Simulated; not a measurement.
# Molecular dynamics, step by step

C2H5FO (SMILES F.CC=O), singlet, CAM-B3LYP-D4/def2-SVP. Settings (timestep in fs, temperature in K; T counts 21 degrees of freedom):

```yaml
hamiltonian: {xc: {name: CAM-B3LYP}, dispersion: d4}
md: {n_steps: 30, timestep: 1.0, temperature: 1000, ensemble: nve, seed: 412, initial_velocities: maxwell_boltzmann}
```

Start (the SMILES describes the start alone):

F1  (0.897, -0.843, -2.260)
H2  (0.916, -0.075, -1.707)
C3  (-0.554, -0.437, 0.664)
C4  (0.135, 0.855, 0.412)
O5  (0.791, 1.114, -0.570)
H6  (-0.397, -1.143, -0.150)
H7  (-1.623, -0.246, 0.804)
H8  (-0.191, -0.853, 1.609)
H9  (0.026, 1.628, 1.197)
(Å)

| step | time (fs) | potential energy less the start (meV) | kinetic energy (meV) | T (K) |
| --- | --- | --- | --- | --- |
| 0 | 0.00 | 0.0 | 904.8 | 1000 |
| 2 | 2.00 | 389.3 | 547.9 | 605 |
| 4 | 4.00 | 457.5 | 470.6 | 520 |
| 6 | 6.00 | 440.4 | 482.8 | 534 |
| 8 | 8.00 | 502.4 | 425.7 | 470 |
| 10 | 10.00 | 309.1 | 610.7 | 675 |
| 12 | 12.00 | 324.6 | 604.1 | 668 |
| 14 | 14.00 | 381.7 | 538.8 | 596 |
| 16 | 16.00 | 552.8 | 385.3 | 426 |
| 18 | 18.00 | 406.5 | 510.8 | 565 |
| 20 | 20.00 | 544.1 | 392.4 | 434 |
| 22 | 22.00 | 305.9 | 612.0 | 676 |
| 24 | 24.00 | 377.2 | 546.7 | 604 |
| 26 | 26.00 | 552.4 | 373.1 | 412 |
| 28 | 28.00 | 612.9 | 318.7 | 352 |
| 30 | 30.00 | 523.7 | 399.6 | 442 |

Step 2, positions (Å) and forces (eV/Å):

| atom | x | y | z | Fx | Fy | Fz |
| --- | --- | --- | --- | --- | --- | --- |
| F1 | 0.901 | -0.845 | -2.271 | -0.032 | 1.808 | 1.741 |
| H2 | 0.920 | -0.056 | -1.640 | -0.023 | -1.755 | -1.675 |
| C3 | -0.563 | -0.425 | 0.664 | 0.080 | 0.897 | 1.772 |
| C4 | 0.142 | 0.834 | 0.410 | 0.105 | 2.370 | 1.726 |
| O5 | 0.781 | 1.118 | -0.572 | 0.130 | -0.179 | -0.134 |
| H6 | -0.308 | -1.163 | -0.015 | 0.119 | -1.529 | -2.321 |
| H7 | -1.617 | -0.198 | 0.788 | -0.583 | -0.168 | -0.201 |
| H8 | -0.231 | -0.842 | 1.612 | 0.084 | 0.158 | 0.734 |
| H9 | 0.048 | 1.675 | 1.284 | 0.121 | -1.602 | -1.642 |

Step 16, positions (Å) and forces (eV/Å):

```csv
atom,x,y,z,Fx,Fy,Fz
F1,0.930,-0.843,-2.321,-0.051,-2.950,-2.062
H2,0.926,-0.149,-1.774,-0.047,2.983,2.114
C3,-0.588,-0.425,0.748,-0.094,-0.028,-2.126
C4,0.209,0.825,0.453,-0.175,1.217,1.457
O5,0.728,1.122,-0.595,-0.043,-0.265,0.360
H6,-0.330,-1.276,0.007,0.401,0.844,1.687
H7,-1.614,-0.262,0.353,0.011,0.501,0.468
H8,-0.641,-0.516,1.838,0.077,-0.909,-0.092
H9,0.270,1.600,1.391,-0.080,-1.394,-1.805
```

Step 22, positions (Å) and forces (eV/Å):

| atom | x | y | z | Fx | Fy | Fz |
| --- | --- | --- | --- | --- | --- | --- |
| F1 | 0.941 | -0.850 | -2.339 | -0.121 | 1.580 | 0.932 |
| H2 | 0.900 | 0.007 | -1.860 | -0.033 | -1.620 | -0.678 |
| C3 | -0.602 | -0.420 | 0.764 | -0.652 | 2.179 | 0.261 |
| C4 | 0.227 | 0.840 | 0.483 | -0.073 | -1.702 | -1.562 |
| O5 | 0.710 | 1.114 | -0.603 | -0.313 | -0.298 | 0.616 |
| H6 | -0.270 | -1.260 | 0.226 | 1.151 | -1.422 | -0.787 |
| H7 | -1.557 | -0.229 | 0.250 | -0.288 | 0.200 | 0.216 |
| H8 | -0.819 | -0.628 | 1.828 | 0.298 | 0.135 | -0.267 |
| H9 | 0.383 | 1.537 | 1.278 | 0.031 | 0.948 | 1.270 |

Last step (30):

F1  (0.954, -0.852, -2.356)
H2  (0.815, 0.061, -1.985)
C3  (-0.621, -0.381, 0.760)
C4  (0.256, 0.830, 0.504)
O5  (0.678, 1.093, -0.596)
H6  (0.024, -1.284, 0.454)
H7  (-1.560, -0.174, 0.175)
H8  (-0.930, -0.665, 1.796)
H9  (0.453, 1.511, 1.302)
(Å)

The run took about 15 s on 4 CPU threads of an Intel Xeon 6975P-C (shared host).
